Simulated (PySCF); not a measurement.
Species: 1,1,1,2-tetrachloroethane, C2H2Cl4.
SMILES: `ClCC(Cl)(Cl)Cl`

A linear-response calculation (PySCF, def2-SVPD basis, gas phase, vertical, core orbitals frozen in the response) gave these numbers; the functional is withheld.

Orbital energies (eV): HOMO-3 -10.81, HOMO-2 -10.54, HOMO-1 -10.50, HOMO -10.33, LUMO 0.06, LUMO+1 0.45, LUMO+2 0.93.

| state | E (eV) | f | main configurations (H = HOMO, L = LUMO) |
| --- | --- | --- | --- |
| S1 | 6.55 | 0.0001 | H→L (62%), H-2→L (25%) |
| S2 | 6.91 | 0.010 | H-1→L (39%), H-4→L (28%), H-5→L (10%) |
| S3 | 6.95 | 0.015 | H-3→L (70%) |
| S4 | 7.14 | 0.0054 | H→L+1 (64%), H-7→L (10%) |
| S5 | 7.15 | 0.0066 | H-5→L (30%), H-4→L (24%), H-1→L+1 (16%) |
| S6 | 7.30 | 0.0028 | H-1→L+1 (39%), H→L+2 (10%), H-6→L (10%) |

Triplets (Tamm–Dancoff): T1 5.90 eV, H→L (53%), H-2→L (24%); T2 6.15 eV, H-1→L (31%), H-4→L (31%), H-5→L (9%); T3 6.17 eV, H-3→L (59%); T4 6.42 eV, H-5→L (31%), H-4→L (16%), H-1→L+1 (15%).

Vertical ionisation energy by ΔSCF with the same functional: 11.24 eV. Mean static polarisability: 79.6 au.

Problem. Which of these was used?
A. B3LYP
B. HF
C. CAM-B3LYP
D. PBE

Solution. C. CAM-B3LYP is range-separated, 19% exact exchange at short range and 65% at long range (ω = 0.33 bohr⁻¹). In this run −ε(HOMO) = 10.33 eV differs from the ΔSCF value by -0.91 eV, and S1 differs from the orbital gap of 10.39 eV by -3.84 eV. The ratio −ε(HOMO)/IP is 0.92. Usual ranges for neutral molecules in this basis: 0.85 to 0.93 with CAM-B3LYP, 0.5 to 0.7 with PBE, 0.67 to 0.83 with B3LYP; with Hartree–Fock the ratio is 1 or more (Koopmans' value less the relaxation energy is the ΔSCF value).

The calculation used PySCF, TDDFT CAM-B3LYP/def2-SVPD, vertical, gas phase, core orbitals frozen in the response. Isolated species at its PBE0-D3(BJ)/def2-SVP geometry, gas phase.

Conformer computed: `[Cl:1][CH2:2][C:3]([Cl:4])([Cl:5])[Cl:6]`: Cl1–C2–C3–Cl4 -61°.

Run time: the TDDFT CAM-B3LYP/def2-SVPD run behind this (8 atoms in its input) took 1.9 min on one thread (processor not recorded).
